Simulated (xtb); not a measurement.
# GFN2-xTB run of AlSiH3S (SMILES [AlH]1[SiH2][S]1)

Wanted: a structure relaxation of AlSiH3S. 

The calculation is run with xtb 6.7.1.

7 further runs of the same task are left out: 2 that didn't finish, 5 set aside as unsound or not needed.

### 1 Starting point

The species is AlSiH3S (6 atoms), meant as a singlet with charge 0. As SMILES, `[AlH]1[SiH2][S]1`. The shape comes from a force field and isn't a relaxed structure. The run starts from this shape.

Bond lengths: Al1–Si2 2.316 Å, Al1–S3 2.333 Å, Si2–S3 2.154 Å, Al1–H4 1.561 Å, Si2–H5 1.486 Å, Si2–H6 1.469 Å. Angles: Al1–Si2–S3 62.8°, Si2–Al1–S3 55.2°, Al1–S3–Si2 62.0°, Al1–Si2–H5 115.7°, Al1–Si2–H6 116.4°, S3–Si2–H5 112.6°, S3–Si2–H6 112.7°, Si2–Al1–H4 134.7°, S3–Al1–H4 145.6°, H5–Si2–H6 121.9°.

### 2 A geometry optimisation at GFN2-xTB

File detailed.inp:

```
$chrg 0
$spin 0
$end
```

File struc.xyz:

```xyz
6
start
Al    -1.21180    -0.66580    -0.33470
Si     0.77250     0.26660     0.41200
S     -0.84880     1.61680    -0.01970
H     -1.58230    -1.78070    -1.36190
H      1.86450     0.34720    -0.59230
H      1.04810     0.15180     1.85050
```

Run with:

```console
$ xtb struc.xyz --gfn 2 -I detailed.inp -o --json > out.txt
```

Log:

```text
* xtb version 6.7.1
[...]
          :  # basis functions                  33          :
[...]
          :  # electrons                        16          :
[...]
          :  Hamiltonian                  GFN2-xTB          :
[...]
          :  net charge                          0          :
          :  unpaired electrons                  0          :
[...]
   *** convergence criteria satisfied after 17 iterations ***
[...]
   *** GEOMETRY OPTIMIZATION CONVERGED AFTER 15 ITERATIONS ***
[...]
   *** convergence criteria satisfied after 3 iterations ***
[...]
         ::                     SUMMARY                     ::
         :::::::::::::::::::::::::::::::::::::::::::::::::::::
         :: total energy              -7.577960109042 Eh    ::
         :: gradient norm              0.000562199463 Eh/a0 ::
         :: HOMO-LUMO gap              2.428071848514 eV    ::
         ::.................................................::
         :: SCC energy                -7.624783546088 Eh    ::
         :: -> isotropic ES            0.045504614200 Eh    ::
         :: -> anisotropic ES         -0.000636521181 Eh    ::
         :: -> anisotropic XC         -0.011022266218 Eh    ::
         :: -> dispersion             -0.003600019799 Eh    ::
         :: repulsion energy           0.046823437046 Eh    ::
         :: add. restraining           0.000000000000 Eh    ::
         :: total charge              -0.000000000000 e     ::
         :::::::::::::::::::::::::::::::::::::::::::::::::::::
[...]
         8        2.0000           -0.3546182              -9.6497 (HOMO)
         9                         -0.2653882              -7.2216 (LUMO)
[...]
     #   Z          covCN         q      C6AA      α(0)
     1  13          2.626     0.288    95.796    19.993
     2  14          3.395     0.418   109.553    20.632
     3  16          1.503    -0.499   163.081    21.516
     4   1          0.879    -0.101     5.626     3.713
     5   1          0.914    -0.054     4.183     3.199
     6   1          0.914    -0.053     4.167     3.193
[...]
molecular dipole:
                 x           y           z       tot (Debye)
 q only:        1.161      -1.513       0.179
   full:        0.710      -1.632      -0.036       4.525
molecular quadrupole (traceless):
[...]
          | TOTAL ENERGY               -7.577960109042 Eh   |
          | GRADIENT NORM               0.000562199463 Eh/α |
          | HOMO-LUMO GAP               2.428071848514 eV   |
           -------------------------------------------------
[...]
```

Standard error:

```text
normal termination of xtb
```

It also wrote xtbopt.xyz:

```text
6
 energy: -7.577960109042 gnorm: 0.000562199463 xtb: 6.7.1 (unknown-commit)
Al          -1.15447540310256       -0.60089932746991       -0.61729755333492
Si           0.95905447474775       -0.05852796478610        0.38631154074200
S           -1.04181723751623        1.47261977665155       -0.13957564918162
H           -1.97303436038289       -1.78398453662243       -1.21322732224718
H            2.06226336984937        0.66621442452136       -0.27700142278393
H            1.19020915640455        0.24047762770553        1.81469040680566
```

Run time: 0.083 s. Hardware: 1 thread of Arm Neoverse V1, shared host.

Step by step:

| step | energy from the first frame kept (eV) |
| --- | --- |
| 0 | 0.0000 |
| 1 | -0.4490 |
| 2 | -0.6259 |
| 3 | -0.7045 |
| 4 | -0.7097 |
| 5 | -0.7605 |
| 6 | -0.7420 |
| 7 | -0.7671 |
| 8 | -0.7685 |
| 9 | -0.7706 |
| 10 | -0.7720 |
| 11 | -0.7737 |
| 12 | -0.7742 |
| 13 | -0.7744 |
| 14 | -0.7745 |

After the run. Bond lengths: Al1–Si2 2.402 Å, Al1–S3 2.131 Å, Al1–H4 1.557 Å, Si2–H5 1.477 Å, Si2–H6 1.478 Å. Angles: Si2–Al1–S3 68.9°, Al1–Si2–H5 125.5°, Al1–Si2–H6 126.0°, Si2–Al1–H4 142.6°, S3–Al1–H4 148.5°, H5–Si2–H6 102.6°. A long bond or contact: Si2–S3 2.574 Å.

### 3 What came out

Level: GFN2-xTB.

```
                      quantity         value
       total energy at the end   -7.57796 Eh
                 dipole moment        4.53 D
                   HOMO energy      -9.65 eV
                   LUMO energy      -7.22 eV
                 HOMO–LUMO gap       2.43 eV
             dispersion energy  -9.45 kJ/mol
mean polarisability (D4 model)    72.2 bohr³
```

At the final geometry: Bond lengths: Al1–Si2 2.402 Å, Al1–S3 2.131 Å, Al1–H4 1.557 Å, Si2–H5 1.477 Å, Si2–H6 1.478 Å. Angles: Si2–Al1–S3 68.9°, Al1–Si2–H5 125.5°, Al1–Si2–H6 126.0°, Si2–Al1–H4 142.6°, S3–Al1–H4 148.5°, H5–Si2–H6 102.6°. A long bond or contact: Si2–S3 2.574 Å. The optimisation took 15 steps and changed the energy by -0.775 eV.
